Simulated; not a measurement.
Input (B3LYP-D3(BJ)/def2-TZVP):

Input:
```yaml
crystal:
  periodic: [false, false, false]
  atoms:
    - {symbol: C, position_ang: [-0.14608688, -0.58263887, -0.00042375]}
    - {symbol: C, position_ang: [1.32676295, -0.18814148, 0.00676301]}
    - {symbol: C, position_ang: [-1.03268889, 0.65139348, -0.00973261]}
    - {symbol: H, position_ang: [-0.37234482, -1.18276187, 0.88274236]}
    - {symbol: H, position_ang: [-0.36209167, -1.18839710, -0.88217512]}
    - {symbol: H, position_ang: [1.95238245, -1.07651697, 0.01639647]}
    - {symbol: Cl, position_ang: [-2.75723295, 0.19001325, -0.02672146]}
    - {symbol: H, position_ang: [1.57158969, 0.39576036, -0.87741069]}
    - {symbol: H, position_ang: [1.56017467, 0.40675509, 0.88669139]}
    - {symbol: H, position_ang: [-0.87831157, 1.25819058, 0.88260038]}
    - {symbol: H, position_ang: [-0.86039704, 1.25734779, -0.89941746]}
basis:
  gaussian:
    orbitals: def2-TZVP
hamiltonian:
  xc: b3lyp
  dispersion: d3bj
relax: {f_tol: 0.002, max_steps: 150}
```

Output:

```
WARN dft: RAYON_NUM_THREADS=4 ignored (pool sized by the plan → 4); use --threads N
Functional definition: B3LYP
integrals: 0.08 GiB planned
1111 factors; their error is unknown
mean field: 0.79 GiB planned
mean field evaluation 1: about -15740.5599 eV, gradient 6.5e1 eV
mean field evaluation 2: about -15731.2560 eV, gradient 8.6e1 eV
mean field evaluation 4: about -15750.3764 eV, gradient 4.3e0 eV
mean field evaluation 8: about -15750.4192 eV, gradient 5.3e-2 eV
mean field evaluation 16: about -15750.4224 eV, gradient 1.4e-4 eV
mean field -15750.42236418 eV, -578.8173458640 hartree, gradient 2.0e-5 eV, S^2 0.000000; 0 other end points of the search recorded, 0 dependent functions left out
the calculation of the forces begins
reference -15750.42263387 eV, -578.8173557747 hartree; 21, 21 occupied and 151, 151 virtual orbitals, 1111 factors
relax step   1: F+E_penalty+E_count = -15750.77823480 eV  Δ(F+E_penalty+E_count) = +0.000e0 eV  max|allowed force component| = 4.674e-1 eV/Å  Δτ_max = 0.0000 Å  (28 SCF iters, accepted)
these checks for a lower state are left out or cut short: starts, cluster_reference, orbital_swaps, neighbouring_geometries, increment
integrals: 0.08 GiB planned
1111 factors; their error is unknown
mean field: 0.79 GiB planned
mean field -15750.43401076 eV, -578.8177738678 hartree, gradient 1.3e-5 eV, S^2 0.000000; 0 other end points of the search recorded, 0 dependent functions left out
the calculation of the forces begins
reference -15750.43428164 eV, -578.8177838225 hartree; 21, 21 occupied and 151, 151 virtual orbitals, 1111 factors
relax step   2: F+E_penalty+E_count = -15750.78772888 eV  Δ(F+E_penalty+E_count) = -9.494e-3 eV  max|allowed force component| = 3.243e-1 eV/Å  Δτ_max = 0.0336 Å  (31 SCF iters, accepted)
these checks for a lower state are left out or cut short: starts, cluster_reference, orbital_swaps, neighbouring_geometries, increment
integrals: 0.08 GiB planned
1111 factors; their error is unknown
mean field: 0.79 GiB planned
mean field evaluation 32: about -15750.4357 eV, gradient 1.3e-5 eV
mean field -15750.43574938 eV, -578.8178377610 hartree, gradient 1.3e-5 eV, S^2 0.000000; 0 other end points of the search recorded, 0 dependent functions left out
the calculation of the forces begins
reference -15750.43602007 eV, -578.8178477086 hartree; 21, 21 occupied and 151, 151 virtual orbitals, 1111 factors
relax step   3: F+E_penalty+E_count = -15750.78949150 eV  Δ(F+E_penalty+E_count) = -1.763e-3 eV  max|allowed force component| = 1.778e-1 eV/Å  Δτ_max = 0.0049 Å  (32 SCF iters, accepted)
these checks for a lower state are left out or cut short: starts, cluster_reference, orbital_swaps, neighbouring_geometries, increment
integrals: 0.08 GiB planned
1111 factors; their error is unknown
mean field: 0.79 GiB planned
mean field -15750.43638772 eV, -578.8178612196 hartree, gradient 1.3e-5 eV, S^2 0.000000; 0 other end points of the search recorded, 0 dependent functions left out
the calculation of the forces begins
reference -15750.43665818 eV, -578.8178711587 hartree; 21, 21 occupied and 151, 151 virtual orbitals, 1111 factors
relax step   4: F+E_penalty+E_count = -15750.79009059 eV  Δ(F+E_penalty+E_count) = -5.991e-4 eV  max|allowed force component| = 1.757e-2 eV/Å  Δτ_max = 0.0049 Å  (31 SCF iters, accepted)
these checks for a lower state are left out or cut short: starts, cluster_reference, orbital_swaps, neighbouring_geometries, increment
integrals: 0.08 GiB planned
1111 factors; their error is unknown
mean field: 0.79 GiB planned
mean field -15750.43644068 eV, -578.8178631655 hartree, gradient 1.3e-5 eV, S^2 0.000000; 0 other end points of the search recorded, 0 dependent functions left out
the calculation of the forces begins
reference -15750.43671114 eV, -578.8178731049 hartree; 21, 21 occupied and 151, 151 virtual orbitals, 1111 factors
relax step   5: F+E_penalty+E_count = -15750.79009705 eV  Δ(F+E_penalty+E_count) = -6.461e-6 eV  max|allowed force component| = 4.670e-3 eV/Å  Δτ_max = 0.0008 Å  (32 SCF iters, accepted)
these checks for a lower state are left out or cut short: starts, cluster_reference, orbital_swaps, neighbouring_geometries, increment
integrals: 0.08 GiB planned
1111 factors; their error is unknown
mean field: 0.79 GiB planned
mean field -15750.43644036 eV, -578.8178631540 hartree, gradient 1.3e-5 eV, S^2 0.000000; 0 other end points of the search recorded, 0 dependent functions left out
the calculation of the forces begins
reference -15750.43671082 eV, -578.8178730932 hartree; 21, 21 occupied and 151, 151 virtual orbitals, 1111 factors
relax step   6: F+E_penalty+E_count = -15750.79009860 eV  Δ(F+E_penalty+E_count) = -1.550e-6 eV  max|allowed force component| = 6.806e-4 eV/Å  Δτ_max = 0.0005 Å  (32 SCF iters, accepted)
integrals: 0.08 GiB planned
1111 factors; their error is unknown
mean field: 0.79 GiB planned
mean field evaluation 64: about -15750.3894 eV, gradient 4.4e0 eV
mean field -15750.43644036 eV, -578.8178631540 hartree, gradient 1.3e-5 eV, S^2 0.000000; 1 other end points of the search recorded, 0 dependent functions left out
the calculation of the forces begins
reference -15750.43671082 eV, -578.8178730932 hartree; 21, 21 occupied and 151, 151 virtual orbitals, 1111 factors
Total energy: -15750.79036906 eV, -578.8308697938 hartree
Atom 0 at    -0.144195    -0.579987    -0.001124 Å, force     0.000323     0.000681     0.000062 eV/Å
Atom 1 at     1.333245    -0.189194     0.007894 Å, force    -0.000038     0.000275     0.000017 eV/Å
Atom 2 at    -1.036248     0.645430    -0.011005 Å, force    -0.000502     0.000564    -0.000007 eV/Å
Atom 3 at    -0.380049    -1.186421     0.875877 Å, force     0.000033    -0.000202    -0.000091 eV/Å
Atom 4 at    -0.367931    -1.191742    -0.877601 Å, force     0.000029    -0.000238     0.000029 eV/Å
Atom 5 at     1.967454    -1.076511     0.015110 Å, force     0.000442    -0.000282    -0.000021 eV/Å
Atom 6 at    -2.788549     0.199373    -0.021999 Å, force     0.000033    -0.000218     0.000035 eV/Å
Atom 7 at     1.594334     0.399035    -0.874706 Å, force    -0.000139    -0.000330     0.000165 eV/Å
Atom 8 at     1.582084     0.404627     0.890288 Å, force    -0.000105    -0.000341    -0.000112 eV/Å
Atom 9 at    -0.885416     1.260813     0.873869 Å, force    -0.000028     0.000028     0.000044 eV/Å
Atom 10 at    -0.872973     1.255582    -0.897289 Å, force    -0.000049     0.000063    -0.000123 eV/Å
Dipole moment:     0.454337     0.050143     0.003041 e Å
```
